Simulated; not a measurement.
# Cost against result

The pair of N$_{2}$ (SMILES N#N, atoms 1–2) and CH$_{3}$NO (SMILES NC=O, atoms 3–8), both closed shells, in one local arrangement (a lower one may exist), relaxed at PBE0-D4/def2-TZVP:

N1  (-0.433, -0.249, -2.483)
N2  (-0.046, 0.313, -3.331)
N3  (-0.359, -0.538, 0.877)
C4  (0.496, 0.491, 1.052)
O5  (0.957, 1.168, 0.164)
H6  (-0.651, -0.783, -0.055)
H7  (-0.705, -1.062, 1.659)
H8  (0.741, 0.661, 2.118)
(Å)

Interaction energies are counterpoise-corrected; the time is that of the whole pair.

Basis: as named in each row; cores frozen in the correlated methods. B3LYP uses VWN-RPA correlation. Extrapolation: Hartree–Fock as exp(−7.88 √X), correlation as X^−2.97.

Times are rough, for one single point on 4 threads of a shared host (Intel Xeon 6975P-C).

The estimate by CCSD(T) at an estimated basis limit (MP2 extrapolated from triple and quadruple zeta, plus CCSD(T) − MP2 in triple zeta) is -6.4 kJ/mol.

```tsv
method	basis	time (s)	interaction energy (kJ/mol)	method less estimate
HF	STO-3G	under 1	-3.5	2.9
PBE-D4	STO-3G	under 1	-9.1	-2.7
SPW92	def2-SVP	under 1	-10.5	-4.1
B3LYP-D4	6-31G	under 1	-9.4	-2.9
PBE-D4	def2-SVP	under 1	-7.7	-1.3
PBE0-D4	def2-SVP	under 1	-7.2	-0.8
revPBE-D4	def2-TZVPPD	under 1	-5.1	1.3
PBE-D4	def2-TZVPPD	under 1	-7.2	-0.8
BLYP-D4	def2-TZVPPD	1	-5.5	0.9
wB97M-V	def2-SVP	1	-6.8	-0.4
PBE0-D4	def2-TZVPPD	1	-6.6	-0.2
CCSD(T)	def2-SVP	1	-4.4	2.1
B3LYP-D4	def2-TZVPPD	1	-6.1	0.3
HSE06-D4	def2-TZVPPD	2	-6.6	-0.2
r2SCAN-D4	def2-TZVPPD	2	-6.1	0.3
B2PLYP	def2-TZVPPD	3	-4.1	2.3
wB97X-V	def2-TZVPPD	3	-6.4	0.0
wB97M-V	def2-TZVPPD	3	-6.0	0.5
B97M-V	def2-TZVPPD	3	-6.8	-0.4
MP2	def2-QZVPPD	10	-6.8	-0.3
CCSD(T)	def2-TZVPPD	33	-5.9	0.5
```

The T1 diagnostic stays at or below 0.017.
